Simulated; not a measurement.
Isomers of C5H8O, relaxed with PBE0-D4/def2-TZVP; electronic energies, one conformer each and not always the lowest. Functionals use def2-TZVPP; CBS adds triple-zeta CCSD(T) − MP2 to the MP2 limit of def2-TZVPP and def2-QZVPP.

Q: Order them by energy at frozen-core CCSD(T)/CBS, lowest first. (An estimate is asked.)
A. `CC1=CCCO1`
B. `C#CC(C)OC`
C. `C=CC1(C)CO1`
D. `CC1=C(O)CC1`
E. `CC1C=COC1`
F. `C=C(C)C(C)=O`

A: F (0.0 kJ/mol), A (19.2 kJ/mol), E (36.4 kJ/mol), D (81.0 kJ/mol), C (125.5 kJ/mol), B (177.8 kJ/mol).

Q: How do ωB97M-V, PBE0-D4, HF/CBS(def2), PBE-D4 place them (kJ/mol, against `C=C(C)C(C)=O`)? (Estimate.)

A: Computed: 
```
       isomer  ωB97M-V  PBE0-D4  HF/CBS(def2)  PBE-D4
  `C#CC(C)OC`    183.2    194.6         179.6   196.9
  `CC1C=COC1`     35.5     28.2          52.8    37.3
`C=CC1(C)CO1`    124.9    121.8         142.6   124.6
`CC1=C(O)CC1`     78.5     63.2         103.0    70.4
  `CC1=CCCO1`     16.1      6.6          29.3    16.8
```

Wall-clock times of runs on species here (14 atoms): PBE-D4/def2-TZVPP single point (6 runs), 2.6 to 3.6 s each; CCSD(T)/def2-TZVPP single point (6 runs), 7.9 to 19 min each. They ran on 4 threads of various Arm Neoverse and Intel Xeon processors. The hosts were shared with other jobs. The program was a development build.
